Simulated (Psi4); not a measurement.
**BHLYP/def2-TZVPPD run of SiO (SMILES O=[Si])**

Aim: the vertical ionisation energy of SiO at BHLYP/def2-TZVPPD, from 2 runs. 

Program for the calculation: Psi4 1.11.

1 further run of the same task is left out (it didn't finish).

## (1) Starting point

SiO has 2 atoms, charge 0, and is taken as a singlet. As SMILES, `O=[Si]`. The coordinates come from a PBE0-D4/def2-TZVP relaxation.

Bond lengths: O1–Si2 1.509 Å.

## (2) Energy and forces at BHLYP/def2-TZVPPD

Contents of input.in:

```
memory 1.6 GB

molecule mol {
  0 1
  O     -0.640700     0.231500    -0.324000
  Si     0.640700    -0.231500     0.324000
  symmetry c1
}

set {
  basis                def2-TZVPPD
  puream               true
  e_convergence        1e-09
  d_convergence        1e-08
  scf_type             pk
  dft_radial_points    99
  dft_spherical_points 590
}

E, wfn = gradient("bhhlyp", return_wfn=True)
oeprop(wfn, "QUADRUPOLE", "MAYER_INDICES", "WIBERG_LOWDIN_INDICES", title="BHHLYP")
print_variables()
```

Run with:

```sh
$ psi4 -n 1 input.in input.out
```

input.out:

```text
[...]
  Running in c1 symmetry.
[...]
  Nuclear repulsion =   39.283332351226669
[...]
  Multiplicity = 1
[...]
  Nalpha       = 11
  Nbeta        = 11
[...]
    Number of basis functions: 88
[...]
   @RKS iter   1:  -364.47780966769784   -4.86015e-01   9.10243e-03 DIIS/ADIIS
[...]
   @RKS iter  11:  -364.72758792486627   -1.70530e-12   1.45733e-09 DIIS
[...]
    Orbital Energies [Eh]
    ---------------------
    Doubly Occupied:
       1A    -67.177134     2A    -19.661645     3A     -5.642592
       4A     -3.905348     5A     -3.905348     6A     -3.900958
       7A     -1.071311     8A     -0.510466     9A     -0.395262
      10A     -0.395262    11A     -0.370006
[...]
  @RKS Final Energy:  -364.72758792486627
   => Energetics <=
    Nuclear Repulsion Energy =             39.2833323512266688
    One-Electron Energy =                -583.2716303323584270
    Two-Electron Energy =                 194.4290483912871537
    DFT Exchange-Correlation Energy =     -15.1683383350216321
    Empirical Dispersion Energy =           0.0000000000000000
    VV10 Nonlocal Energy =                  0.0000000000000000
    Total Energy =                       -364.7275879248662136
[...]
  -Total Gradient:
     Atom            X                  Y                   Z
    ------   -----------------  -----------------  -----------------
       1        0.000000000008    -0.000000000001    -0.019275929219
       2       -0.000000000008     0.000000000001     0.019277688364
[...]
 Multipole Moments:
 ------------------------------------------------------------------------------------
     Multipole            Electronic (a.u.)      Nuclear  (a.u.)        Total (a.u.)
 ------------------------------------------------------------------------------------
 L = 1.  Multiply by 2.5417464519 to convert [e a0] to [Debye]
 Dipole X            :         -0.0000000            0.0000000           -0.0000000
 Dipole Y            :          0.0000000            0.0000000            0.0000000
 Dipole Z            :          1.3547366            0.0073522            1.3620888
 Magnitude           :                                                    1.3620888
 L = 2.  Multiply by 1.3450342976 to convert [e a0^2] to [Debye ang]
 Quadrupole XX       :        -12.0669585            0.0000000          -12.0669585
 Quadrupole XY       :          0.0000000            0.0000000            0.0000000
[...]
```

It took 9.3 s on 1 thread of AMD EPYC 7R43 (Zen 3), shared host; peak memory 0.59 GiB.

## (3) The doublet cation: the energy at UBHLYP/def2-TZVPPD

Contents of osi.json:

```json
{
  "schema_name": "qcschema_input",
  "schema_version": 1,
  "molecule": {
    "schema_name": "qcschema_molecule",
    "schema_version": 2,
    "symbols": ["O", "Si"],
    "geometry": [-1.21074753, 0.4374716, -0.61227126, 1.21074753, -0.4374716, 0.61227126],
    "molecular_charge": 1,
    "molecular_multiplicity": 2,
    "fix_symmetry": "c1"
  },
  "driver": "energy",
  "model": {
    "method": "bhhlyp",
    "basis": "def2-TZVPPD"
  },
  "keywords": {
    "reference": "uks",
    "puream": true,
    "e_convergence": 1e-09,
    "d_convergence": 1e-08,
    "scf_type": "pk",
    "dft_radial_points": 99,
    "dft_spherical_points": 590,
    "maxiter": 200
  }
}
```

Run with:

```sh
$ psi4 --qcschema osi.json -n 1 --memory 1600MB
```

stdout:

```text
[...]
  Running in c1 symmetry.
[...]
  Nuclear repulsion =   39.283332356482084
[...]
  Multiplicity = 2
[...]
  Nalpha       = 11
  Nbeta        = 10
[...]
    Number of basis functions: 88
[...]
   @UKS iter   1:  -364.00941002834202   -1.76110e-02   8.92597e-03 ADIIS/DIIS
[...]
   @UKS iter  15:  -364.30861711581491   -3.41061e-12   3.37850e-09 DIIS
[...]
   @S^2 Observed:                7.702461916E-01
[...]
    Orbital Energies [Eh]
    ---------------------
    Alpha Occupied:
       1A    -67.553835     2A    -20.032259     3A     -6.009717
       4A     -4.274224     5A     -4.269897     6A     -4.269897
       7A     -1.441557     8A     -0.884882     9A     -0.737126
      10A     -0.737126    11A     -0.716000
    Alpha Virtual:
      12A     -0.322002    13A     -0.322002    14A     -0.200002
      15A     -0.129897    16A     -0.085701    17A     -0.085701
      18A     -0.056622    19A     -0.056622    20A     -0.053257
      21A     -0.039958    22A     -0.039958    23A      0.002591
      24A      0.067677    25A      0.091275    26A      0.091275
[...]
  @UKS Final Energy:  -364.30861711581491
   => Energetics <=
    Nuclear Repulsion Energy =             39.2833323564820844
    One-Electron Energy =                -575.5754275248434624
    Two-Electron Energy =                 186.9851884719250847
    DFT Exchange-Correlation Energy =     -15.0017104193786626
    Empirical Dispersion Energy =           0.0000000000000000
    VV10 Nonlocal Energy =                  0.0000000000000000
    Total Energy =                       -364.3086171158149114
[...]
 Multipole Moments:
 ------------------------------------------------------------------------------------
     Multipole            Electronic (a.u.)      Nuclear  (a.u.)        Total (a.u.)
 ------------------------------------------------------------------------------------
 L = 1.  Multiply by 2.5417464519 to convert [e a0] to [Debye]
 Dipole X            :          0.0000000            0.0000000            0.0000000
 Dipole Y            :          0.0000000           -0.0000000            0.0000000
 Dipole Z            :          1.6806840            0.0073522            1.6880363
 Magnitude           :                                                    1.6880363
[...]
```

The result, in JSON:

```text
{
 "driver": "energy",
 "model": {
  "method": "bhhlyp",
  "basis": "def2-TZVPPD"
 },
 "success": true,
 "return_result": -364.3086171158149,
 "properties": {
  "calcinfo_nbasis": 88,
  "calcinfo_nmo": 88,
  "calcinfo_nalpha": 11,
  "calcinfo_nbeta": 10,
  "calcinfo_natom": 2,
  "nuclear_repulsion_energy": 39.283332356482084,
  "return_energy": -364.3086171158149,
  "scf_one_electron_energy": -575.5754275248435,
  "scf_two_electron_energy": 186.98518847192508,
  "scf_xc_energy": -15.001710419378663,
  "scf_dipole_moment": [7.124946790942586e-09, 1.2942607508605376e-08, 1.688036269647406],
  "scf_total_energy": -364.3086171158149,
  "scf_iterations": 15
 }
}
```

Run time: 10 s. Hardware: 1 thread of AMD EPYC 7R43 (Zen 3), shared host; peak memory 0.58 GiB.

## (4) Outcome

Level: BHLYP/def2-TZVPPD.

| quantity | value |
| --- | --- |
| singlet SiO: total energy | -364.72759 Eh |
| singlet SiO: dipole moment | 3.46 D |
| singlet SiO: HOMO energy | -10.07 eV |
| singlet SiO: LUMO energy | -1.16 eV |
| singlet SiO: HOMO–LUMO gap | 8.91 eV |
| singlet SiO: largest force on an atom | 0.991 eV/Å |
| doublet cation: total energy | -364.30862 Eh |
| doublet cation: HOMO energy (highest over α and β) | -19.44 eV |
| doublet cation: LUMO energy (lowest over α and β) | -12.67 eV |
| doublet cation: ⟨S²⟩ | 0.770 |
| vertical ionisation energy (to the doublet cation) | 11.401 eV |

What this shows: The vertical ionisation energy comes to 11.40 eV (1100 kJ/mol). The largest force (singlet SiO) is 0.99 eV/Å: the shape isn't a stationary point for this species at this level. −ε(HOMO) before ionisation, 10.07 eV, is 1.33 eV below this ionisation energy.
